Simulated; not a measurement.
Molecule: P2, charge 1, multiplicity 2. 
Structure (B3LYP-D3(BJ)/def2-TZVP minimum search):
```xyz
2

P      0.0000     0.0000    -0.9881
P      0.0000     0.0000     0.9881
```
Charge +1, spin multiplicity 2.

Basis-set convergence of Hartree-Fock and MP2 correlation energies (hartree) with the program. Cores are frozen in MP2, double hybrids, RPA and coupled cluster. The reference is the lowest UHF solution found, which is strongly spin-contaminated for a doublet (⟨S²⟩ = 1.18 in both basis sets); a nearly pure doublet solution (⟨S²⟩ = 0.79) lies higher and is a saddle point with respect to orbital rotations. The energies below are those of the contaminated solution. Spin-orbit coupling is left out. Non-relativistic.

```csv
basis,functions,E(HF),"E(corr, MP2)"
def2-TZVPP,84,-681.14710,-0.20388
def2-QZVPP,140,-681.16641,-0.22112
```

Problem. Extrapolate the correlation energy of the two largest sets (X = 3 and 4) as X^-3.

Solution. E(corr) = (64·(-0.22112) - 27·(-0.20388))/37 = -0.2337 Eh, an estimate of the basis-set limit. The largest set recovers 94.6 % of it.
